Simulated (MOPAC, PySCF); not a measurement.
C4H6, SMILES `C#CCC`, neutral singlet in the gas phase. 

Cartesian coordinates (Å):
```xyz
10

C      2.1507    -0.7005     0.3783
C      1.1278    -0.3110    -0.1140
C     -0.1282     0.1632    -0.6811
C     -1.2426     0.2975     0.3651
H      3.0571    -1.0474     0.8094
H     -0.4437    -0.5242    -1.4715
H      0.0427     1.1289    -1.1658
H     -0.9564     1.0028     1.1456
H     -1.4466    -0.6636     0.8375
H     -2.1609     0.6542    -0.1035
```
Charge 0, multiplicity 1.

All levels are single points at this geometry (B3LYP-D3(BJ)/def2-TZVP); Pople sets use spherical d functions. Orbital energies aren't observables, and empty levels follow the basis.

PM6 in MOPAC gives dipole (D) = 0.99.

Estimate the dipole (D) from each of these levels: B3LYP-D3(BJ)/def2-TZVP in PySCF; PBE-D3(BJ)/def2-TZVP in PySCF; B3LYP/3-21G in PySCF; PBE/6-31G* in PySCF; HF/3-21G in PySCF; HF/6-31G* in PySCF; PM3 in MOPAC; PM7 in MOPAC.


| level | dipole (D) |
|---|---|
| B3LYP-D3(BJ)/def2-TZVP in PySCF | 0.83 |
| PBE-D3(BJ)/def2-TZVP in PySCF | 0.86 |
| B3LYP/3-21G in PySCF | 0.71 |
| PBE/6-31G* in PySCF | 0.72 |
| HF/3-21G in PySCF | 0.70 |
| HF/6-31G* in PySCF | 0.64 |
| PM3 in MOPAC | 0.37 |
| PM7 in MOPAC | 0.91 |
